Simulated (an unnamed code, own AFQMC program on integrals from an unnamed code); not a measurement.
**The Si3–H5 bond of CH2ClNSi, singlet, worked out**

```xyz
6

N     0.7192   -2.1966    0.8753
C     0.4158   -1.1527    0.4719
Si   -0.0510    0.5257   -0.1676
Cl   -1.9058    0.3863   -1.0350
H     0.9587    0.9201   -1.1790
H    -0.0949    1.4532    0.9881
```

The molecule and both fragments are relaxed with PBE0/def2-SVP; the fragments keep their bonds.

Basis def2-TZVP. Only valence electrons are correlated. AFQMC by an in-house program on the Cholesky factors that the unnamed code writes for its CCSD(T) run. ph-AFQMC/CISD is guided by a CISD state made of CCSD amplitudes; releasing the constraint for a short imaginary time cuts its bias at the price of noise, slowly where states lie close. Error bars are statistical, one sigma.

Total energies in eV. CBS is CCSD(T) at the limit of def2-TZVPP/QZVPP (extrapolated itself); the highest rung of each member is named.

Cautions: CH₂ClNSi (singlet): the released value is read at 1.00 1/Eh with a noise of 13 meV, more than in the cases checked (meV from the phaseless value at times in 1/Eh: -17 ± 11 at 0.24, -10 ± 11 at 0.50, -26 ± 13 at 1.00); CHClNSi (doublet): unrestricted determinant slightly spin contaminated (⟨S²⟩ 0.82 against 0.75), the released value is read at 1.00 1/Eh with a noise of 13 meV, more than in the cases checked (meV from the phaseless value at times in 1/Eh: -21 ± 9 at 0.24, -25 ± 10 at 0.50, -11 ± 13 at 1.00).

```json
{"member": "CHClNSi, doublet", "count": "+1", "CCSD(T)/def2-TZVP": "-22913.8849", "highest rung in def2-TZVP": "-22913.9667 ± 0.0135", "which": "released AFQMC", "CCSD(T)/CBS": "-22917.0854"}
{"member": "H (doublet)", "count": "+1", "CCSD(T)/def2-TZVP": "-13.6005", "highest rung in def2-TZVP": "-13.6005", "which": "FCI", "CCSD(T)/CBS": "-13.6059"}
{"member": "CH₂ClNSi, singlet", "count": "-1", "CCSD(T)/def2-TZVP": "-22931.5724", "highest rung in def2-TZVP": "-22931.6507 ± 0.0127", "which": "released AFQMC", "CCSD(T)/CBS": "-22934.9131"}
```

**Question.** Work out the best estimate of the bond energy: the CCSD(T)/CBS difference plus the step from CCSD(T) to the highest rung.

**Answer.** Sums with the counts: CCSD(T)/CBS 4.2218 eV, highest rung 4.0835 eV, CCSD(T)/def2-TZVP 4.0870 eV. The step is 4.0835 − 4.0870 = -0.0035 eV, so the best estimate is 4.2218 + (-0.0035) = 4.2183 eV, with sampling noise 0.019 eV. The step is under twice that noise, so its sign is open. The basis set is worth 0.135 eV of it. Zero-point, core-correlation and spin–orbit terms aren't in it. Past Ne the Hartree–Fock part of each CBS total tends to overshoot, since the cores don't follow the formula; that largely cancels in the difference.

Best estimates are given only where the step beyond CCSD(T) is under 0.3 eV and no member's determinant is very poor (T1 over 0.05, or 0.07 for open shells, ⟨S²⟩ too high by 0.3, two states mixed), so the hardest cases are missing from such tables.

Each member of a difference takes its own highest rung, so a best estimate needn't equal the limit plus the step of one row. Released energies are given only where the last usable release times agree within the noise; a slower fall can still hide under it.

Time and hardware: timed runs behind this (inputs of 5 to 6 atoms), on one thread of AMD EPYC 7R13 (Zen 3). Among them: PBE/def2-TZVP in the unnamed code (2 runs), 4.5 to 4.8 s each on one thread; PBE0/def2-TZVP in the unnamed code (2 runs), 6.5 s each on one thread; CCSD(T)/def2-TZVP in the unnamed code (2 runs), 4.2 to 54 s each on one NVIDIA H100 GPU, with one thread. The times give a sense of scale, and aren't a controlled comparison. The hosts and some GPUs were shared with other jobs. The unnamed code was a development build.
